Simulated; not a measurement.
Results of r²SCAN (plane waves, PAW) for rock-salt TiC.

Run with plane-wave cutoff 600 eV, 26×26×26 k mesh, Fermi–Dirac smearing of the program's default width, no spin polarisation, scalar-relativistic PAW data made under PBE.

Computed at the level's own relaxed cell.

Hill averages of the elastic tensor: K = 262.5 GPa, G = 194.1 GPa. Volume 10.132 Å³/atom, mean atomic mass 29.939 u.

Q: Work out the density, the sound velocities of a polycrystal and the elastic Debye temperature, and Pugh's ratio at this level.

A: ρ = 1.66054 × 29.939/10.132 = 4.907 g/cm³. v_l = √[(K + 4G/3)/ρ] = 10.307 km/s and v_t = √(G/ρ) = 6.289 km/s. The mean follows from 3/v_m³ = 1/v_l³ + 2/v_t³: v_m = 6.946 km/s. Θ_D = (ħ/k_B) v_m (6π²/V)^(1/3) = 76.38 K Å s/km × 6.946 × 1.8013 Å⁻¹ = 956 K, counting all atoms of the cell. K/G = 1.35, to be set beside Pugh's rough bound of 1.75 between brittle and ductile metals.
